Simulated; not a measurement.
We consider rock-salt SrTe, described by r²SCAN (plane waves, PAW).

Run with plane-wave cutoff 600 eV, 10×10×10 k mesh, finite displacements, scalar-relativistic PAW data made under PBE.

Cell (relaxed at this level):

```cif
data_SrTe
_chemical_formula_sum 'Sr1 Te1'
_space_group_name_H-M_alt 'P 1'
_space_group_IT_number 1
_cell_length_a 4.74192
_cell_length_b 4.74192
_cell_length_c 4.74192
_cell_angle_alpha 60.000
_cell_angle_beta 60.000
_cell_angle_gamma 60.000
loop_
_space_group_symop_operation_xyz
  'x, y, z'
loop_
_atom_site_label
_atom_site_type_symbol
_atom_site_fract_x
_atom_site_fract_y
_atom_site_fract_z
_atom_site_occupancy
Sr1 Sr 0.00000 0.00000 0.00000 1
Te1 Te 0.50000 0.50000 0.50000 1
```

**Question.** Give the computed TO(Γ) frequency and LO(Γ) frequency.

**Answer.** 
* **TO(Γ) frequency**: 117 cm⁻¹
* **LO(Γ) frequency**: 164 cm⁻¹

Spin–orbit coupling is not included.

The program is an electronic-structure code.
